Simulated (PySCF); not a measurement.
**SMILES C#Cc1cc1=O, C5H2O**

Cartesian coordinates in Å; atom numbers follow the order of the lines, from 1:
```xyz
8

C     2.359    0.081    0.187
C     1.161    0.077    0.048
C    -0.208    0.007   -0.035
C    -1.351    0.407   -0.656
C    -1.494   -0.499    0.418
O    -2.119   -1.183    1.165
H     3.404    0.103    0.287
H    -1.744    1.017   -1.438
```

Method used: quadratic response CAM-B3LYP/def2-SVPD first hyperpolarisability, Taylor convention, gas phase in PySCF. Geometry: GFN2-xTB.

**Question.** Give the tensor of the second harmonic β(−2ω;ω,ω) at 1064 nm in the axes of these coordinates.

**Answer.** In au, Taylor convention; rows are the first index (the induced dipole):
|  | xx | yy | zz | xy | xz | yz |
| --- | --- | --- | --- | --- | --- | --- |
| x | -175.0 | +4.1 | +25.4 | -48.5 | +42.2 | -34.8 |
| y | -44.9 | -34.8 | -30.1 | +2.4 | -32.6 | +22.3 |
| z | +37.9 | +22.4 | +54.2 | -33.0 | +22.5 | -30.5 |

Norm of βᵢ = ⅓ Σⱼ (βᵢⱼⱼ + βⱼᵢⱼ + βⱼⱼᵢ): 220.1 au, hyper-Rayleigh value 96.2 au.

The PySCF run behind this (8 atoms in its input) took 14 s (wall time) on one thread of Arm Neoverse V1, with a peak memory of 0.56 GiB. The host was shared with other jobs, which can slow a run.
